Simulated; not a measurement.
We consider antifluorite Mg2Sn, described by r²SCAN (PAW).

Numerical settings: plane-wave cutoff 600 eV, 20×20×20 k mesh, scalar-relativistic PAW data made under PBE.

Cell (relaxed at this level):

```cif
data_Mg2Sn
_chemical_formula_sum 'Mg2 Sn1'
_space_group_name_H-M_alt 'P 1'
_space_group_IT_number 1
_cell_length_a 4.78097
_cell_length_b 4.78097
_cell_length_c 4.78097
_cell_angle_alpha 60.000
_cell_angle_beta 60.000
_cell_angle_gamma 60.000
loop_
_space_group_symop_operation_xyz
  'x, y, z'
loop_
_atom_site_label
_atom_site_type_symbol
_atom_site_fract_x
_atom_site_fract_y
_atom_site_fract_z
_atom_site_occupancy
Mg1 Mg 0.25000 0.25000 0.25000 1
Mg2 Mg 0.75000 0.75000 0.75000 1
Sn1 Sn 0.00000 0.00000 0.00000 1
```

Estimate the Voigt–Reuss–Hill shear modulus (Hill average), elastic constant C11, elastic constant C12 and elastic constant C44 that the calculation returns.


- Voigt–Reuss–Hill shear modulus (Hill average) = 36.5 GPa
- elastic constant C11 = 88.4 GPa
- elastic constant C12 = 24.8 GPa
- elastic constant C44 = 39.9 GPa

Elastic constants are with the ions relaxed.

Spin–orbit coupling is not included.

Computed values are for the static lattice.

Computing time: very roughly 60 core-minutes.

The program is an electronic-structure code.
